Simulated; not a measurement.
Input:

Input:
```yaml
crystal:
  periodic: [false, false, false]
  atoms:
    - {symbol: C, position_ang: [0.68557570, 0.01996936, -0.04302839]}
    - {symbol: O, position_ang: [-0.67114813, -0.11794294, 0.00291587]}
    - {symbol: H, position_ang: [-1.09096757, 0.74480543, -0.08162056]}
    - {symbol: H, position_ang: [1.12524882, 0.98016746, 0.19378078]}
    - {symbol: H, position_ang: [1.22144963, -0.90124554, 0.12268310]}
basis:
  gaussian:
    orbitals: def2-TZVP
hamiltonian:
  xc: {name: r2SCAN}
magnetization: {spin_polarized: true, initial_magnetization: 1}
relax: {f_tol: 0.003, max_steps: 100}
```

Problem. What final total energy does it print?

Solution. -115.04759 Eh (r2SCAN/def2-TZVP). The basis has 80 functions.

The molecule is the hydroxymethyl radical, CH2OH, relaxed as a neutral, spin-unrestricted doublet.
